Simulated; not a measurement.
The input, for the program:

```yaml
crystal:
  periodic: [false, false, false]
  atoms:
    - {symbol: Al, position_ang: [0.000000, 0.000000, 2.962900]}
    - {symbol: Ga, position_ang: [0.000000, 0.000000, -0.702100]}
    - {symbol: H, position_ang: [0.000000, 0.000000, -2.260800]}
basis:
  gaussian: {orbitals: cc-pVDZ}
magnetization: {spin_polarized: false, initial_magnetization: 3}
correlation: {method: fic_mrcisd_q, electrons: outside_noble_gas, active_space: {window: {electrons: 5, orbitals: 5}}}
```

```sh
$ dft run in.yaml --threads 1 --pin off --events-out ev --progress --plain --max-ram 4096MiB --backend cpu
```

The program prints:

```
548 factors; integrals over basis functions are off by at most 1.1e-3 eV
mean field evaluation 1: about -58927.3581 eV, gradient 5.4e0 eV
mean field evaluation 2: about -58927.3617 eV, gradient 5.4e0 eV
mean field evaluation 4: about -58928.0172 eV, gradient 1.4e0 eV
mean field evaluation 8: about -58928.0761 eV, gradient 1.3e-1 eV
mean field evaluation 16: about -58928.5928 eV, gradient 7.1e-2 eV
mean field evaluation 32: about -58928.3718 eV, gradient 3.2e-4 eV
mean field evaluation 64: about -58928.5893 eV, gradient 2.0e-1 eV
mean field evaluation 96: about -58926.8302 eV, gradient 3.4e0 eV
mean field evaluation 128: about -58928.0136 eV, gradient 1.4e0 eV
mean field -58928.59297552 eV, -2165.5858486155 hartree, gradient 4.8e-6 eV, S^2 3.750000; 17 other end points of the search recorded, 0 dependent functions left out
reference -58928.59297552 eV, -2165.5858486155 hartree; 24, 21 occupied and 26, 29 virtual orbitals, 548 factors
state -58929.05623348 eV, -2165.6028730316 hartree
contracted CI cycle   1: correlation 0.00000000 eV, 0.0000000000 hartree, residual 8.28e0 eV
...
state -58929.05623348 eV, -2165.6028730316 hartree; corrected -58931.60515834 eV, -2165.6965442921 hartree
state -58928.94862268 eV, -2165.5989184075 hartree
...
contracted CI cycle   4: correlation -2.36467400 eV, -0.0869001666 hartree, residual 2.79e-1 eV
contracted CI cycle   5: correlation -2.36835393 eV, -0.0870354017 hartree, residual 1.43e-1 eV
contracted CI cycle   6: correlation -2.36959360 eV, -0.0870809588 hartree, residual 1.06e-1 eV
contracted CI cycle   7: correlation -2.37030359 eV, -0.0871070501 hartree, residual 7.87e-2 eV
contracted CI cycle   8: correlation -2.37059713 eV, -0.0871178376 hartree, residual 3.62e-2 eV
contracted CI cycle   9: correlation -2.37064183 eV, -0.0871194804 hartree, residual 1.33e-2 eV
contracted CI cycle  10: correlation -2.37064818 eV, -0.0871197139 hartree, residual 5.00e-3 eV
contracted CI cycle  11: correlation -2.37064910 eV, -0.0871197475 hartree, residual 2.12e-3 eV
contracted CI cycle  12: correlation -2.37064926 eV, -0.0871197535 hartree, residual 8.70e-4 eV
contracted CI cycle  13: correlation -2.37064929 eV, -0.0871197544 hartree, residual 3.04e-4 eV
state -58928.94862268 eV, -2165.5989184075 hartree; corrected -58931.57079801 eV, -2165.6952815735 hartree
state -58929.05623348 eV, -2165.6028730316 hartree; corrected -58931.60515834 eV, -2165.6965442921 hartree
2 active orbitals were swapped for others, from the solution at -58928.94861493 eV, -2165.5989181225 hartree to that at -58929.05617458 eV, -2165.6028708669 hartree; typed "places" are swapped only where nearly empty or full, and so, without "given_window_search", are "orbital_numbers", "shells" and a window whose orbitals a file names under [Active]
Total energy: -58931.60515834 eV, -2165.6965442921 hartree
```

Natural occupations: 1.9727 1.0018 1.0000 1.0000 0.0255.

Ran on 1 thread of AMD EPYC 7R13, shared host: 24 s wall, 0.17 GiB peak host memory.
